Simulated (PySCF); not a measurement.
Gas-phase reaction: 2 SiH₂(NH₂)₂ + C₄H₈ (1-butene) ⇌ 2 H₃SiN(CH₃)₂ + 2 NH

Energies from PySCF (xtb for GFN2), thermal terms from the rigid-rotor harmonic-oscillator model, ideal gas at 1 bar. † marks an energy on the PBE0/def2-TZVP geometry and frequencies; other levels use their own. Open shells (unrestricted): NH (multiplicity 3); the rest are closed-shell singlets. GFN2 has no spin-polarisation term. SiH₂(NH₂)₂: computed as isolated molecules; such fragments, hydroxides, amides, oligomers or adducts are transient or little studied in the gas.

GFN2-xTB gives ΔH°(298 K) = 1115 kJ.

### Question
What do PBE0/def2-QZVP†, PBE0/def2-SVP†, r2SCAN/def2-TZVP† give?

### Answer
PBE0/def2-QZVP†: 945 kJ; PBE0/def2-SVP†: 883 kJ; r2SCAN/def2-TZVP†: 930 kJ. For scale, ΔH°(298 K) is 1115 kJ at this level, 954 kJ at ωB97M-V/def2-TZVP†, and runs from 535 to 1115 kJ over the 19 levels computed († marks an energy on the PBE0/def2-TZVP geometry).
